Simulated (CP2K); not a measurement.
# UB3LYP/6-31G(d) (spherical functions) run of C2H7Si (SMILES C[SiH]C)

Aim: the vertical ionisation energy of C2H7Si at UB3LYP/6-31G* (spherical functions), from 2 runs. 

Program for the calculation: CP2K 2026.2.

1 further run of the same task is left out (set aside as unsound or not needed). Runs told in other sessions of the task aren't counted.

## 1. The system as given

C2H7Si: 10 atoms, total charge 0, spin state doublet. SMILES: `C[SiH]C`. Geometry: relaxed at PBE0-D4/def2-TZVP.

Bond lengths: C1–Si2 1.877 Å, Si2–C3 1.877 Å, C1–H4 1.095 Å, C1–H5 1.092 Å, C1–H6 1.092 Å, Si2–H7 1.495 Å, C3–H8 1.092 Å, C3–H9 1.092 Å, C3–H10 1.095 Å. Some angles: C1–Si2–C3 111.8°, C1–Si2–H7 110.2°, C3–Si2–H7 110.2°, Si2–C1–H4 110.5°, Si2–C1–H5 111.1°, Si2–C1–H6 111.0°, Si2–C3–H8 111.0°, Si2–C3–H9 111.1°, Si2–C3–H10 110.5°, H4–C1–H5 108.0°.

## 2. The energy at UB3LYP/6-31G(d) (spherical functions)

Contents of calc.inp:

```
&FORCE_EVAL
    METHOD QS
    &DFT
        BASIS_SET_FILE_NAME ./6_31gs.basis
        POTENTIAL_FILE_NAME POTENTIAL
        MULTIPLICITY 2
        UKS T
        &QS
            METHOD GAPW
            EPS_DEFAULT 1.0E-10
        &END QS
        &MGRID
            CUTOFF 280
            REL_CUTOFF 50
            NGRIDS 4
        &END MGRID
        &POISSON
            PERIODIC NONE
            POISSON_SOLVER MULTIPOLE
        &END POISSON
        &SCF
            SCF_GUESS ATOMIC
            EPS_SCF 1.0E-07
            MAX_SCF 60
            ADDED_MOS 3
            &DIAGONALIZATION
                ALGORITHM STANDARD
            &END DIAGONALIZATION
            &MIXING
                METHOD DIRECT_P_MIXING
                ALPHA 0.4
            &END MIXING
        &END SCF
        &XC
            &XC_FUNCTIONAL
                &HYB_GGA_XC_B3LYP
                &END HYB_GGA_XC_B3LYP
            &END XC_FUNCTIONAL
            &HF
                FRACTION 0.2
                &SCREENING
                    EPS_SCHWARZ 1.0E-10
                &END SCREENING
                &MEMORY
                    MAX_MEMORY 1050
                &END MEMORY
            &END HF
        &END XC
        &PRINT
            &MOMENTS
                PERIODIC F
                REFERENCE COM
                MAX_MOMENT 1
            &END MOMENTS
            &MO ON
                ENERGIES T
                OCCUPATION_NUMBERS T
                NDIGITS 6
                &EACH
                    QS_SCF 0
                &END EACH
                ADD_LAST NUMERIC
            &END MO
            &LOWDIN ON
            &END LOWDIN
            &HIRSHFELD OFF
            &END HIRSHFELD
        &END PRINT
    &END DFT
    &SUBSYS
        &CELL
            ABC 10.6 10.4 10.4
            PERIODIC NONE
        &END CELL
        &COORD
            C     -1.065300     0.729000    -0.876200
            Si     0.579500     0.676400     0.026300
            C      0.745000    -0.863300     1.086800
            H     -1.173700    -0.143700    -1.529000
            H     -1.145400     1.625300    -1.494500
            H     -1.899100     0.727900    -0.170400
            H      1.707100     0.752000    -0.952200
            H     -0.043500    -0.905000     1.841800
            H      1.708100    -0.884600     1.600600
            H      0.670300    -1.765000     0.469600
        &END COORD
        &TOPOLOGY
            &CENTER_COORDINATES
            &END CENTER_COORDINATES
        &END TOPOLOGY
        &KIND C
            BASIS_SET 6-31Gs
            POTENTIAL ALL
            LEBEDEV_GRID 194
            RADIAL_GRID 100
        &END KIND
        &KIND Si
            BASIS_SET 6-31Gs
            POTENTIAL ALL
            LEBEDEV_GRID 194
            RADIAL_GRID 100
        &END KIND
        &KIND H
            BASIS_SET 6-31Gs
            POTENTIAL ALL
            LEBEDEV_GRID 194
            RADIAL_GRID 100
        &END KIND
    &END SUBSYS
&END FORCE_EVAL

&GLOBAL
    PROJECT calc
    RUN_TYPE ENERGY
    PRINT_LEVEL MEDIUM
&END GLOBAL
```

The run is started by

```bash
OMP_NUM_THREADS=1 cp2k.psmp -i calc.inp > calc.out 2>&1
```

Log (excerpt; [...] marks lines left out):

```text
CP2K| version string:                                       CP2K version 2026.2
[...]
 GLOBAL| Method name                                                        CP2K
[...]
 GLOBAL| Run type                                                         ENERGY
[...]
 DFT| Spin unrestricted (spin-polarized) Kohn-Sham calculation               UKS
 DFT| Multiplicity                                                             2
[...]
 DFT| Charge                                                                   0
[...]
 FUNCTIONAL| HYB_GGA_XC_B3LYP:
[...]
 QS| Method:                                                                GAPW
[...]
 QS| Density cutoff [a.u.]:                                                140.0
[...]
 QS| Relative density cutoff [a.u.]:                                        25.0
[...]
                             - Atoms:                                         10
[...]
                             - Spherical basis functions:                     60
[...]
 Number of electrons:                                                         17
[...]
     1 P_Mix/Diag. 0.40E+00    4.8     0.23723088      -370.1672395925 -3.70E+02
[...]
    15 DIIS/Diag.  0.16E-06    2.7     0.00000009      -369.8808084918 -1.48E-12
  *** SCF run converged in    15 steps ***
[...]
  Overlap energy of the core charge distribution:               0.00000489334015
  Self energy of the core charge distribution:               -193.75921819491572
  Core Hamiltonian energy:                                   -172.87087955962744
  Hartree energy:                                              61.79670145367763
  Exchange-correlation energy:                                 -9.82820248671291
  Hartree-Fock Exchange energy:                                -6.64551095443218
[...]
  Ideal and single determinant S**2 :                    0.750000       0.751179
[...]
                     Mulliken Population Analysis
 #  Atom  Element  Kind  Atomic population (alpha,beta) Net charge  Spin moment
       1     C        1         3.332111     3.325678    -0.657790     0.006433
       2     Si       2         7.273138     6.350382     0.376480     0.922756
       3     C        1         3.332165     3.325623    -0.657788     0.006541
       4     H        3         0.428112     0.401933     0.169955     0.026180
       5     H        3         0.413251     0.414484     0.172265    -0.001233
       6     H        3         0.416004     0.416900     0.167097    -0.000896
       7     H        3         0.548313     0.532132    -0.080445     0.016180
       8     H        3         0.416054     0.416955     0.166990    -0.000901
       9     H        3         0.413443     0.414678     0.171880    -0.001235
      10     H        3         0.427410     0.401235     0.171356     0.026175
 # Total charge and spin       17.000000    16.000000    -0.000000     1.000000
[...]
  Dipole moment [Debye]
    X= -0.6406519E+00 Y= -0.6820459E+00 Z=  0.4437840E-01  Total=      0.9367982
 ENERGY| Total FORCE_EVAL ( QS ) energy [hartree]           -369.880808491831601
[...]
```

Run time: 44 s. Hardware: 1 thread of Arm Neoverse V1, shared host; peak memory 0.77 GiB.

## 3. The singlet cation

Contents of job.inp:

```
&GLOBAL
  PROJECT job
  RUN_TYPE ENERGY
  PRINT_LEVEL MEDIUM
&END GLOBAL

&FORCE_EVAL
  METHOD Quickstep
  &DFT
    BASIS_SET_FILE_NAME ./6_31gs.basis
    POTENTIAL_FILE_NAME POTENTIAL
    CHARGE 1
    MULTIPLICITY 1
    &QS
      METHOD GAPW
      EPS_DEFAULT 1.0E-10
    &END QS
    &MGRID
      CUTOFF 280
      REL_CUTOFF 50
      NGRIDS 4
    &END MGRID
    &POISSON
      PERIODIC NONE
      POISSON_SOLVER MULTIPOLE
    &END POISSON
    &SCF
      SCF_GUESS ATOMIC
      EPS_SCF 1.0E-07
      MAX_SCF 100
      ADDED_MOS 5
      &DIAGONALIZATION
        ALGORITHM STANDARD
      &END DIAGONALIZATION
      &MIXING
        METHOD DIRECT_P_MIXING
        ALPHA 0.4
      &END MIXING
    &END SCF
    &XC
      &XC_FUNCTIONAL
        &HYB_GGA_XC_B3LYP
        &END HYB_GGA_XC_B3LYP
      &END XC_FUNCTIONAL
      &HF
        FRACTION 0.2
        &SCREENING
          EPS_SCHWARZ 1.0E-10
          SCREEN_ON_INITIAL_P F
        &END SCREENING
        &INTERACTION_POTENTIAL
          POTENTIAL_TYPE COULOMB
        &END INTERACTION_POTENTIAL
        &MEMORY
          MAX_MEMORY 1050
        &END MEMORY
      &END HF
    &END XC
    &PRINT
      &MOMENTS
        PERIODIC F
        REFERENCE COM
        MAX_MOMENT 1
      &END MOMENTS
      &MO ON
        ENERGIES T
        OCCUPATION_NUMBERS T
        NDIGITS 6
        &EACH
          QS_SCF 0
        &END EACH
        ADD_LAST NUMERIC
      &END MO
      &LOWDIN ON
      &END LOWDIN
      &HIRSHFELD OFF
      &END HIRSHFELD
    &END PRINT
  &END DFT
  &SUBSYS
    &CELL
      ABC [angstrom] 10.6 10.4 10.4
      PERIODIC NONE
    &END CELL
    &COORD
      C      4.330200     5.998850     4.167400
      Si     5.975000     5.946250     5.069900
      C      6.140500     4.406550     6.130400
      H      4.221800     5.126150     3.514600
      H      4.250100     6.895150     3.549100
      H      3.496400     5.997750     4.873200
      H      7.102600     6.021850     4.091400
      H      5.352000     4.364850     6.885400
      H      7.103600     4.385250     6.644200
      H      6.065800     3.504850     5.513200
    &END COORD
    &KIND C
      BASIS_SET 6-31Gs
      POTENTIAL ALL
      LEBEDEV_GRID 194
      RADIAL_GRID 100
    &END KIND
    &KIND Si
      BASIS_SET 6-31Gs
      POTENTIAL ALL
      LEBEDEV_GRID 194
      RADIAL_GRID 100
    &END KIND
    &KIND H
      BASIS_SET 6-31Gs
      POTENTIAL ALL
      LEBEDEV_GRID 194
      RADIAL_GRID 100
    &END KIND
  &END SUBSYS
&END FORCE_EVAL
```

The run is started by

```bash
OMP_NUM_THREADS=1 cp2k.psmp -i job.inp -o job.out
```

Log (excerpt; [...] marks lines left out):

```text
CP2K| version string:                                       CP2K version 2026.2
[...]
 GLOBAL| Method name                                                        CP2K
[...]
 GLOBAL| Run type                                                         ENERGY
[...]
 DFT| Spin restricted Kohn-Sham (RKS) calculation                            RKS
 DFT| Multiplicity                                                             1
[...]
 DFT| Charge                                                                   1
[...]
 FUNCTIONAL| HYB_GGA_XC_B3LYP:
[...]
 QS| Method:                                                                GAPW
[...]
 QS| Density cutoff [a.u.]:                                                140.0
[...]
 QS| Relative density cutoff [a.u.]:                                        25.0
[...]
                             - Atoms:                                         10
[...]
                             - Spherical basis functions:                     60
[...]
 Number of electrons:                                                         32
[...]
     1 P_Mix/Diag. 0.40E+00    3.7     0.48163726      -363.3073351896 -3.63E+02
[...]
    14 DIIS/Diag.  0.38E-07    1.5     0.00000004      -369.6016782567 -9.66E-13
  *** SCF run converged in    14 steps ***
[...]
  Overlap energy of the core charge distribution:               0.00000489334015
  Self energy of the core charge distribution:               -193.75921819491572
  Core Hamiltonian energy:                                   -173.21272424456049
  Hartree energy:                                              62.14768257732459
  Exchange-correlation energy:                                 -9.58836149650972
  Hartree-Fock Exchange energy:                                -6.58497731940994
[...]
  Dipole moment [Debye]
    X=  0.3911973E+00 Y=  0.9550973E+00 Z=  0.4143387E+00  Total=      1.1121703
 ENERGY| Total FORCE_EVAL ( QS ) energy [hartree]           -369.601678256740172
[...]
```

It took 24 s on 1 thread of Arm Neoverse V1, shared host; peak memory 0.62 GiB.

## 4. What came out

Level: UB3LYP/6-31G* (spherical functions).

| quantity | value |
| --- | --- |
| doublet C2H7Si: total energy | -369.88081 Eh |
| doublet C2H7Si: dipole moment | 0.94 D |
| doublet C2H7Si: HOMO energy (highest over α and β) | -5.09 eV |
| doublet C2H7Si: LUMO energy (lowest over α and β) | -1.98 eV |
| doublet C2H7Si: ⟨S²⟩ | 0.751 |
| singlet cation: total energy | -369.60168 Eh |
| singlet cation: HOMO energy | -14.67 eV |
| singlet cation: LUMO energy | -9.94 eV |
| singlet cation: HOMO–LUMO gap | 4.73 eV |
| vertical ionisation energy (to the singlet cation) | 7.596 eV |

The vertical ionisation energy comes to 7.60 eV (733 kJ/mol).
